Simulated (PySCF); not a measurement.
Compound: C₅H₉O (doublet state).
Geometry (GFN2-xTB, Å), atoms numbered from 1 in this order:
```
atom  x, y, z in Å
C1     2.662   -0.252   -0.226
C2     1.835    0.589   -0.789
O3     0.562    0.773   -0.969
C4    -0.397    0.177   -0.054
C5    -0.904   -1.126   -0.661
C6    -1.516    1.186    0.152
H7     2.372   -1.243    0.124
H8     3.715   -0.037   -0.167
H9     0.120   -0.024    0.894
H10   -1.399   -0.924   -1.608
H11   -0.077   -1.809   -0.843
H12   -1.611   -1.601    0.015
H13   -2.260    0.782    0.834
H14   -1.989    1.410   -0.800
H15   -1.119    2.108    0.570
```

The hyperfine couplings belong to this conformer and change with its torsions.

As a line formula: `[C](OC(C)C)=C` [radical].

Theory: UKS B3LYP, pcH-1 on C H O, non-relativistic, mean-field spin-orbit, GIAO in PySCF 2.14.0. The structure is a single GFN2-xTB conformer in the gas phase; no vibrational or solvent corrections. The geometry wasn't refined by DFT: couplings that depend on bond lengths, twists or pyramidal angles can differ widely from those at the functional's own minimum. The frame is twisted about the C1–C2 bond at this geometry (dihedral H7–C1–C2–O3 = 13°); couplings at other torsion angles weren't computed. No stability test was run, so a lower SCF solution isn't excluded.

**Question.** Give the principal g shifts and their parts.

**Answer.** 
```json
{"Δg (ppm)": "relativistic mass correction", "1": "-188", "2": "-188", "3": "-188"}
{"Δg (ppm)": "gauge correction", "1": "19", "2": "17", "3": "-70"}
{"Δg (ppm)": "orbital Zeeman/spin–orbit", "1": "-797", "2": "-55", "3": "1273"}
{"Δg (ppm)": "total", "1": "-966", "2": "-226", "3": "1015"}
```

So g = 2.00135, 2.00209, 2.00333 and g_iso = 2.00226; the tensor is rhombic: the two nearest values differ by 37 % of g3 − g1. Axes: g1 points within 11° of the C2–O3 bond.

**Question.** At 9.409 GHz, how far is the centre of the isotropic spectrum from where a free electron (g = 2.002319) resonates?

**Answer.** B = hν/(g μB) with μB/h = 13.99624 MHz/mT gives 335.74 mT for the free electron and 335.75 mT at g_iso, the same within 0.01 mT.

**Question.** What are the electron Larmor frequencies g μB B/h along the three axes at 3350 mT?

**Answer.** 93.8383, 93.8730, 93.9312 GHz for g1, g2 and g3, a range of 92.9 MHz.

**Question.** In a frozen sample, at which fields do the three g values resonate at 9.5, 34, 94 and 263 GHz (hyperfine left aside), and which band first spreads them over more than twice a line width of 1.0 mT?

**Answer.** 
```csv
band,GHz,B(g3) mT,B(g2) mT,B(g1) mT,spread mT
X,9.5,338.81,339.02,339.15,0.34
Q,34.0,1212.59,1213.34,1213.79,1.20
W,94.0,3352.45,3354.53,3355.77,3.32
J,263.0,9379.74,9385.55,9389.03,9.29
```

The spread grows in proportion to the frequency. W band is the first where it exceeds 2.0 mT.

The largest Mulliken spin populations are on C2 (+0.89), C1 (-0.09) and H7 (+0.08). No atom but C2 exceeds +0.15. The positive populations add up to 1.10 and the negative ones to -0.10, together 2S = 1.

The HOMO–LUMO gaps are 6.53 eV among the α and 4.77 eV among the β orbitals.

On one thread, Arm Neoverse V2 (aarch64), shared host with 96 logical CPUs at a one-minute load of 15, this took 33 s of wall time (grids of density and orbitals included) and 0.87 GiB of memory at its peak.
